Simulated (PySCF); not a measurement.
Two species compared at the same levels of theory.

First species: C₄H₁₂OSi₂.
SMILES: `[SiH3]O[SiH]1CCCC1`

Second species: HPO.
Z-matrix (Å and degrees, GFN2-xTB geometry), rows numbered from 1:
```
O 
P   1  1.4554
H   2  1.4708  1  103.83
```

Levels: wB97X-D/def2-SVPD for HOMO energy, LUMO energy, HOMO–LUMO gap and static isotropic polarisability; TDDFT wB97X-D/def2-SVPD for lowest singlet excitation; TDA wB97X-D/def2-SVPD for lowest triplet excitation (Tamm–Dancoff). Geometries: GFN2-xTB. All species are isolated and taken at one optimised geometry, non-relativistic unless stated. Electronic properties by PySCF.

(1) Which of the two has the higher HOMO–LUMO gap, and by how much?

(2) Which has the higher S1 energy?

(3) Which has the higher LUMO energy?

(4) Which has the higher static isotropic polarisability?

(5) Which of the two has the higher T1 energy, and by how much?

Answers

(1) The first: 11.28 eV against 8.08 eV, a difference of 3.20 eV.

(2) The first: 7.17 eV against 2.48 eV, a difference of 4.69 eV.

(3) The first: 1.83 eV against -1.39 eV, a difference of 3.22 eV.

(4) The first: 96.9 au against 27.3 au, a difference of 69.6 au.

(5) The first: 6.95 eV against 1.65 eV, a difference of 5.30 eV.

On the first: No computed singlet falls in the visible range (750 to 380 nm, 1.65 to 3.26 eV); S1 lies 3.91 eV above its blue end. The 8 singlets span 7.17 to 8.49 eV, and their oscillator strengths add up to 0.23.

On the second: The vertical singlet–triplet gap S1 − T1 is 0.83 eV (TDDFT singlet less Tamm–Dancoff triplet; S1: HOMO→LUMO, weight 0.99; T1: HOMO→LUMO, weight 0.99). The polarisability is 4.05 Å³ as a volume (1 au = 0.148185 Å³), or 1.14 au for each of the 24 electrons.

One conformer stands for the species.

Of two timed runs behind this (TDDFT wB97X-D/def2-SVPD; inputs of 3 to 19 atoms), the shorter took 1.3 s of wall time and the longer 35 s, on one thread (processor not recorded).
